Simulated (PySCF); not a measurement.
dimethylamine (C2H7N), SMILES CNC. Atoms are numbered in the order given.

```xyz
10

C      0.0201    -0.2223     1.2121
N     -0.1470     0.5620     0.0000
C      0.0201    -0.2223    -1.2121
H      0.9791    -0.7642     1.2649
H     -0.7797    -0.9642     1.2771
H     -0.0569     0.4263     2.0857
H      0.5033     1.3376     0.0000
H      0.9791    -0.7642    -1.2649
H     -0.0569     0.4263    -2.0857
H     -0.7797    -0.9642    -1.2771
```

The structure is a stationary point at B3LYP-D3(BJ)/def2-TZVP.

Calculation: PBE/def2-TZVPD (PySCF).

Mulliken values depend strongly on the basis, most of all with diffuse functions as here. Atomic charges (e):

```json
[
 {"atom": "C1", "Mulliken": "-0.67", "IAO": "?", "meta-Löwdin": "-0.26"},
 {"atom": "N2", "Mulliken": "-0.24", "IAO": "?", "meta-Löwdin": "-0.34"},
 {"atom": "C3", "Mulliken": "-0.67", "IAO": "?", "meta-Löwdin": "-0.26"},
 {"atom": "H4", "Mulliken": "0.26", "IAO": "?", "meta-Löwdin": "0.08"},
 {"atom": "H5", "Mulliken": "0.23", "IAO": "?", "meta-Löwdin": "0.12"},
 {"atom": "H6", "Mulliken": "0.22", "IAO": "?", "meta-Löwdin": "0.12"},
 {"atom": "H7", "Mulliken": "0.18", "IAO": "?", "meta-Löwdin": "0.21"},
 {"atom": "H8", "Mulliken": "0.26", "IAO": "?", "meta-Löwdin": "0.08"},
 {"atom": "H9", "Mulliken": "0.22", "IAO": "?", "meta-Löwdin": "0.12"},
 {"atom": "H10", "Mulliken": "0.23", "IAO": "?", "meta-Löwdin": "0.12"}
]
```

What belongs in the gaps? (Estimate from the structure and the level; the computed values follow.)


- C1, IAO: -0.33
- N2, IAO: -0.41
- C3, IAO: -0.33
- H4, IAO: 0.11
- H5, IAO: 0.15
- H6, IAO: 0.15
- H7, IAO: 0.25
- H8, IAO: 0.11
- H9, IAO: 0.15
- H10, IAO: 0.15
